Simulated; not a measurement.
Frontier orbitals of C5H12S (`CCCCSC`).

Cartesian coordinates in Å:
```
C 1.964 1.495 -0.830
C 1.129 0.228 -0.892
C 0.612 -0.201 0.470
C -0.250 -1.452 0.440
S -1.805 -1.310 -0.468
C -2.720 -0.216 0.624
H 1.380 2.332 -0.438
H 2.833 1.368 -0.179
H 2.329 1.782 -1.819
H 0.279 0.371 -1.566
H 1.724 -0.587 -1.321
H 1.461 -0.390 1.140
H 0.052 0.623 0.927
H 0.284 -2.268 -0.056
H -0.479 -1.792 1.455
H -3.723 -0.122 0.207
H -2.274 0.778 0.677
H -2.797 -0.639 1.627
```

The species carries charge 0 and has multiplicity 1. All single points use the PBE0-D4/def2-TZVP geometry. It is one conformer, not always the lowest. Basis def2-TZVPP.

| functional | HOMO (eV) | LUMO (eV) | gap (eV) |
| --- | --- | --- | --- |
| PBE | -4.99 | 0.08 | 5.07 |
| revPBE | -4.94 | 0.16 | 5.10 |
| B97M-V | -5.34 | 0.25 | 5.59 |
| PBE0 | -6.20 | 0.96 | 7.16 |
| r2SCANh | -5.67 | 0.84 | 6.51 |
| BHLYP | -7.31 | 1.63 | 8.94 |
| CAM-B3LYP | -7.55 | 1.79 | 9.34 |
| ωB97X-V | -8.59 | 2.85 | 11.44 |
| ωB97M-V | -8.44 | 2.47 | 10.91 |

Q: What is the vertical ionisation energy at frozen-core CCSD(T)/CBS(def2)? (An estimate is asked.)

A: Computed: 8.59 eV (T1 of the cation 0.014).

A quarter of exact exchange (PBE0) shifts PBE's HOMO by −1.21 eV and its LUMO by +0.88 eV; full exchange at long range (ωB97M-V) shifts them by −3.44 and +2.39 eV. The gap opens from 5.07 to 10.90 eV, since occupied levels lose self-interaction and empty ones feel all the electrons. A positive LUMO is unbound and depends on the basis. −ε(HOMO) differs from that ionisation energy by −3.60 eV with PBE and −0.16 eV with ωB97M-V.

Wall times of runs on this molecule (18 atoms): PBE0-D4/def2-TZVPP single point, 2.9 s; wB97X-V/def2-TZVPP single point, 2.9 s; B97M-V/def2-TZVPP single point, 3.1 s; wB97M-V/def2-TZVPP single point, 5.5 s; CCSD(T)/def2-TZVPP single point, 10 s; PBE0-D4/def2-TZVP relaxation, 18 s. They ran on one NVIDIA H100 GPU, with 2 threads of AMD EPYC 7R13. The hosts and some GPUs were shared, and the program was a development build.
